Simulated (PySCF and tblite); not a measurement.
The numbers below are computed, except where a source is named.
C4H4Cl2, numbered as in [Cl:1][C:2]1=[C:3]([Cl:4])[CH2:5][CH2:6]1.

The ensemble was built from 60 distance-geometry starts (ETKDG and KDG, MMFF94s, GFN2-xTB) and rests on GFN2-xTB geometries. Energies: PBE0-D3(BJ)/def2-SVP (IEF-PCM, dimethylsulfoxide), with GFN2-xTB thermal terms (modes under about 100 cm⁻¹ blended into free rotors). Symmetry numbers and mirror images are counted. Conformers within 2.5 kcal/mol (GFN2-xTB free energy) were kept, 6 at most. GIAO shieldings: WP04/pcSseg-1 (IEF-PCM, dimethylsulfoxide). Shifts are against TMS (¹H), TMS (¹³C) at the same level. Run with PySCF (density fitting) and tblite.

Problem. Predict the averaged NMR shifts at 298.15 K.

Solution. ¹H: 2.73 (H5/H6, 4H) ppm. ¹³C: 141.6 (C2/C3), 39.6 (C5/C6) ppm.

Shifts are unscaled: against experiment ¹³C can be off by 15 ppm or more and ¹H by 0.8 ppm.

The run behind this (10 atoms in its input) needed 12 s of wall time on one thread of Arm Neoverse V2. The host was shared with other jobs.
